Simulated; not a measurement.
`CNC(O)(F)F` + HCl → `OC(F)(F)Cl` + CH₃NH₂ at 400 K and 1 bar (substitution at a C–N bond).

Program: an electronic-structure code. Geometries: PBE0-D4/def2-TZVP. ΔE: electronic, gas phase. CBS: MP2 limit from def2 TZ/QZ plus the TZ coupled-cluster correction, frozen cores. This one scheme is used for every species. Each species was taken in one conformer, which may not be the lowest.

```
     species  CCSD(T)/CBS energy (Eh)  H − E (kJ/mol)  S (J/(mol·K))
`CNC(O)(F)F`               -408.58143           247.5          360.6
         HCl               -460.38127            29.6          195.4
`OC(F)(F)Cl`               -773.18536            94.6          325.7
      CH₃NH₂                -95.75281           185.4          256.0
```

H − E and S are ideal-gas, rigid-rotor, harmonic terms from PBE0-D4/def2-TZVP, for one conformer and one mirror image of each species. 1 Eh = 2625.50 kJ/mol, R = 8.31446 J/(mol·K).

Task: By hand: ΔE, ΔH, ΔS and ΔG.

Result: ΔE = (-773.18536) + (-95.75281) − (-408.58143) − (-460.38127) = 0.02453 Eh = 64.4 kJ/mol. Δ(H − E) = 94.6 + 185.4 − 247.5 − 29.6 = 2.9, so ΔH = 67.3 kJ/mol. ΔS = 325.7 + 256.0 − 360.6 − 195.4 = 25.7 J/(mol·K). ΔG = 67.3 − 400 × (25.7)/1000 = 57.0 kJ/mol.

Task: By hand: the equilibrium constant, and the temperature at which ΔG would vanish if ΔH and ΔS stayed fixed.

Result: log₁₀ K = −ΔG/(RT ln 10) = -7.4. ΔG = 0 at ΔH/ΔS = 2619 K, far beyond where these terms or the molecules hold.

ΔH outweighs TΔS. A doubt of 5 kJ/mol in ΔE shifts log₁₀ K by 0.7 here. Other conformers and mirror images would add mixing entropy, several J/(mol·K) or more a flexible species. These are equilibria of isolated gas molecules and say nothing of rates. Largest T1 diagnostic: 0.011 (customary marks: 0.02 for closed shells, 0.045 for open ones).

Wall times of runs on species here (2 to 11 atoms): PBE0-D4/def2-TZVP relaxation (4 runs), 0.65 to 37 s each; PBE0-D4/def2-TZVP vibrational analysis (4 runs), 1.5 s to 2.6 min each. They ran on 2 to 4 threads of Arm Neoverse V1 (where recorded). Some hosts were shared, and the program was a development build.
